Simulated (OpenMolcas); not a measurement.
# singlet MgH+: HF/pcseg-0

We compute a single-point energy of singlet MgH+. 

The results are computed with OpenMolcas 26.06.

## (1) The structure to begin with

MgH+ has 2 atoms, charge +1, and is taken as a singlet. SMILES of the parent species: `[MgH]`. The shape comes from GFN2-xTB, which is rough for such elements, and wasn't checked as a minimum. That shape belongs to the parent species and isn't relaxed for this state.

Bond lengths: Mg1–H2 1.845 Å.

## (2) A single-point energy at HF/pcseg-0

Input file step1.inp:

```
&GATEWAY
BasLib = $CurrDir
Coord
2
angstrom
Mg      -0.786090       0.258090      -0.408270
H        0.786090      -0.258090       0.408270
Basis = pcseg-0
Group = NoSym
&SEWARD
&SCF
Charge = 1
PrOrbitals = 1 1
```

The basis set pcseg-0 is read from a file made from the Basis Set Exchange's data (not shown).

Command:

```console
$ export MOLCAS_MEM=1860
$ pymolcas step1.inp > step1.log
```

The log of the run:

```text
--- Start Module: gateway ---
[...]
--- Stop Module: gateway /rc=_RC_ALL_IS_WELL_ ---
--- Start Module: seward ---
[...]
      Basis functions           12
--- Stop Module: seward /rc=_RC_ALL_IS_WELL_ ---
--- Start Module: scf ---
[...]
       Convergence after  11 Iterations
[...]
::    Total SCF energy                               -199.6223464403
[...]
      Total spin, S                                     0.0000000000
[...]
      Total electronic charge=   12.000000
      Total            charge=    1.000000
[...]
      Dipole Moment (debye):
      Origin of the operator (angstrom)=   -0.7227    0.2373   -0.3753
                   X= -3.6682E+00               Y=  1.2043E+00               Z= -1.9051E+00           Total=  4.3053E+00
      Center of Charge (angstrom)
[...]
--- Stop Module: scf /rc=_RC_ALL_IS_WELL_ ---
[...]
```

Wall time 2.1 s (1 thread of Intel Xeon Platinum 8488C (Sapphire Rapids), shared host); peak memory 0.37 GiB.

## (3) What came out

At HF/pcseg-0:

```
     quantity          value
 total energy  -199.62235 Eh
  HOMO energy      -16.18 eV
  LUMO energy       -6.42 eV
HOMO–LUMO gap        9.77 eV
```
